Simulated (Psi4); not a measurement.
# C2H4O (acetaldehyde): PBE0/cc-pVDZ (sweep point 5)

Aim: the vertical electron affinity of C2H4O (acetaldehyde) at PBE0/cc-pVDZ (sweep point 5), from 2 runs. 

Program for the calculation: Psi4 1.11.

4 further runs of the same task are left out: 4 set aside as unsound or not needed.

## (1) The system as given

The species is C2H4O (7 atoms), meant as a singlet with charge 0. As SMILES, `CC=O`. Geometry: relaxed at PBE0-D4/def2-TZVP.

Bond lengths: C1–C2 1.494 Å, C2–O3 1.200 Å, C1–H4 1.095 Å, C1–H5 1.089 Å, C1–H6 1.095 Å, C2–H7 1.113 Å. Angles: C1–C2–O3 124.8°, C1–C2–H7 115.0°, O3–C2–H7 120.2°, C2–C1–H4 109.4°, C2–C1–H5 110.9°, C2–C1–H6 109.4°, H4–C1–H5 110.2°, H4–C1–H6 106.5°, H5–C1–H6 110.2°.

## (2) A single-point energy at PBE0/cc-pVDZ (sweep point 5)

The input, job.dat:

```
memory 1600 mb

molecule {
  0 1
  C     -0.94461740     0.60278484    -0.48411004
  C      1.26226146    -0.79967540     0.58180888
  O      2.94653656    -1.68743094    -0.64955556
  H     -2.69652580    -0.34224830     0.07866930
  H     -0.82403397     0.71461883    -2.53548334
  H     -1.01168378     2.50201629     0.33279967
  H      1.26806292    -0.99006531     2.67590888
  units au
  symmetry c1
}

set globals {
  basis                cc-pVDZ
  puream               true
  scf_type             pk
  dft_radial_points    75
  dft_spherical_points 302
}

energy_value, wavefunction = energy('pbe0', return_wfn=True)
```

On the command line:

```sh
$ psi4 -i job.dat -o job.out -n 1
```

job.out, shortened:

```text
[...]
  Running in c1 symmetry.
[...]
  Nuclear repulsion =   69.998184096392080
[...]
  Multiplicity = 1
[...]
  Nalpha       = 12
  Nbeta        = 12
[...]
    Number of basis functions: 62
[...]
   @RKS iter   1:  -153.47613968256556   -3.37076e-01   9.92931e-03 DIIS/ADIIS
[...]
   @RKS iter   8:  -153.65962380389198   -6.04178e-08   7.95336e-07 DIIS
[...]
    Orbital Energies [Eh]
    ---------------------
    Doubly Occupied:
       1A    -19.214995     2A    -10.323093     3A    -10.242410
       4A     -1.081458     5A     -0.778413     6A     -0.596169
       7A     -0.494189     8A     -0.459177     9A     -0.450778
      10A     -0.409151    11A     -0.377543    12A     -0.265030
[...]
  @RKS Final Energy:  -153.65962380389198
   => Energetics <=
    Nuclear Repulsion Energy =             69.9981840963920803
    One-Electron Energy =                -346.6906575336733454
    Two-Electron Energy =                 138.7743437252266858
    DFT Exchange-Correlation Energy =     -15.7414940918373976
    Empirical Dispersion Energy =           0.0000000000000000
    VV10 Nonlocal Energy =                  0.0000000000000000
    Total Energy =                       -153.6596238038919751
[...]
 Multipole Moments:
 ------------------------------------------------------------------------------------
     Multipole            Electronic (a.u.)      Nuclear  (a.u.)        Total (a.u.)
 ------------------------------------------------------------------------------------
 L = 1.  Multiply by 2.5417464519 to convert [e a0] to [Debye]
 Dipole X            :          2.9439985           -3.7623327           -0.8183342
 Dipole Y            :         -1.7192026            2.1694872            0.4502846
 Dipole Z            :         -0.2770251            0.6630046            0.3859795
 Magnitude           :                                                    1.0106470
[...]
```

Run time: 6.6 s. Hardware: 1 thread of Intel Xeon at 2.70GHz, shared host; peak memory 0.51 GiB.

## (3) The doublet anion, same level

The input, c2h4o.inp:

```
memory 1600 mb

molecule {
  -1 2
  C     -0.94461740     0.60278484    -0.48411004
  C      1.26226146    -0.79967540     0.58180888
  O      2.94653656    -1.68743094    -0.64955556
  H     -2.69652580    -0.34224830     0.07866930
  H     -0.82403397     0.71461883    -2.53548334
  H     -1.01168378     2.50201629     0.33279967
  H      1.26806292    -0.99006531     2.67590888
  units bohr
  symmetry c1
}

set {
  reference uks
  puream true
  scf_type pk
  dft_radial_points 75
  dft_spherical_points 302
  maxiter 100
}

energy_value, wavefunction = energy("pbe0/cc-pVDZ", return_wfn=True)
```

On the command line:

```sh
$ psi4 -n 1 c2h4o.inp c2h4o.out
```

c2h4o.out, shortened:

```text
[...]
  Running in c1 symmetry.
[...]
  Nuclear repulsion =   69.998184096392080
[...]
  Multiplicity = 2
[...]
  Nalpha       = 13
  Nbeta        = 12
[...]
    Number of basis functions: 62
[...]
   @UKS iter   1:  -153.20495343347153   -6.58896e-02   1.34887e-02 ADIIS/DIIS
[...]
   @UKS iter  10:  -153.57579863844560   -5.10741e-08   8.97032e-07 DIIS
[...]
   @S^2 Observed:                7.536305756E-01
[...]
    Orbital Energies [Eh]
    ---------------------
    Alpha Occupied:
       1A    -18.869894     2A    -10.002830     3A     -9.968682
       4A     -0.759955     5A     -0.518943     6A     -0.317085
       7A     -0.221824     8A     -0.211173     9A     -0.168585
      10A     -0.133839    11A     -0.103515    12A      0.032909
      13A      0.178636
    Alpha Virtual:
      14A      0.276897    15A      0.319451    16A      0.329781
      17A      0.351694    18A      0.491264    19A      0.517463
      20A      0.683835    21A      0.696897    22A      0.753182
      23A      0.769422    24A      0.824191    25A      0.861947
[...]
  @UKS Final Energy:  -153.57579863844560
   => Energetics <=
    Nuclear Repulsion Energy =             69.9981840963920803
    One-Electron Energy =                -353.5903440829976034
    Two-Electron Energy =                 146.0248432547460595
    DFT Exchange-Correlation Energy =     -16.0084819065861481
    Empirical Dispersion Energy =           0.0000000000000000
    VV10 Nonlocal Energy =                  0.0000000000000000
    Total Energy =                       -153.5757986384456046
[...]
 Multipole Moments:
 ------------------------------------------------------------------------------------
     Multipole            Electronic (a.u.)      Nuclear  (a.u.)        Total (a.u.)
 ------------------------------------------------------------------------------------
 L = 1.  Multiply by 2.5417464519 to convert [e a0] to [Debye]
 Dipole X            :          3.1714272           -3.7623327           -0.5909055
 Dipole Y            :         -1.8082684            2.1694872            0.3612188
 Dipole Z            :         -0.7880434            0.6630046           -0.1250388
 Magnitude           :                                                    0.7037635
[...]
```

Run time: 8.7 s. Hardware: 1 thread of Intel Xeon at 2.70GHz, shared host; peak memory 0.51 GiB.

## (4) Summary of results

At PBE0/cc-pVDZ (sweep point 5):

| quantity | value |
| --- | --- |
| singlet C2H4O: total energy | -153.65962 Eh |
| singlet C2H4O: dipole moment | 2.57 D |
| singlet C2H4O: HOMO energy | -7.21 eV |
| singlet C2H4O: LUMO energy | -0.31 eV |
| singlet C2H4O: HOMO–LUMO gap | 6.90 eV |
| doublet anion: total energy | -153.57580 Eh |
| doublet anion: HOMO energy (highest over α and β) | 4.86 eV |
| doublet anion: LUMO energy (lowest over α and β) | 7.53 eV |
| doublet anion: ⟨S²⟩ | 0.754 |
| vertical electron affinity (to the doublet anion) | -2.281 eV |

The anion lies 2.28 eV (220 kJ/mol) above the neutral: the electron isn't bound at this level, and such a value depends on the basis. Without diffuse functions anions come out too high. The HOMO (doublet anion) lies at positive energy, 4.86 eV; only total energies tell whether the electron is bound.
